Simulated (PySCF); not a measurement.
# C4H6F2: the cost of one run

Computed with PySCF 2.14.0, with density-fitted response routines of our own, on a single molecule in the gas phase. Atoms are numbered from 0 throughout.

## 1. Starting geometry

12 atoms, charge 0, multiplicity 1; geometry from: PBE0-D3(BJ)/def2-SVP.

Bonds of the start (Å): C0–C1 1.49, C1–C2 1.33, C2–F3 1.35, C2–C4 1.50, C4–F5 1.36, C0–H6 1.10, C0–H7 1.10, C0–H8 1.09, C1–H9 1.10, C4–H10 1.11, C4–H11 1.11.

## 2. Core-electron binding energies: SCAN, X2C

The job: settings as JSON, then the geometry in Å.

```
{"job": {"kind": "xps"}, "charge": 0, "multiplicity": 1}
C      1.625593    -0.558693    -0.347792
C      0.591314     0.499830    -0.539981
C     -0.687538     0.486541    -0.171702
F     -1.463178     1.554970    -0.433631
C     -1.531656    -0.534010     0.525594
F     -0.862696    -1.684124     0.825930
H      2.017063    -0.897681    -1.321112
H      2.485537    -0.155312     0.211742
H      1.240008    -1.429587     0.191963
H      0.900506     1.420207    -1.048680
H     -2.395515    -0.774057    -0.120671
H     -1.929267    -0.090969     1.456643
```

Level: delta-SCF UKS SCAN, pcX-2 on the ionised atom, pcseg-1 elsewhere, spin-free X2C.

On the command line:

```sh
$ OMP_NUM_THREADS=1 python probes_run.py task.json out
```

The driver reads the jobs from task.json and runs them one after another.

Q: Estimate the wall time and peak memory of this first job on 1 thread of Arm Neoverse V2, shared host.

About 40 s, with a peak of 0.5 GiB.
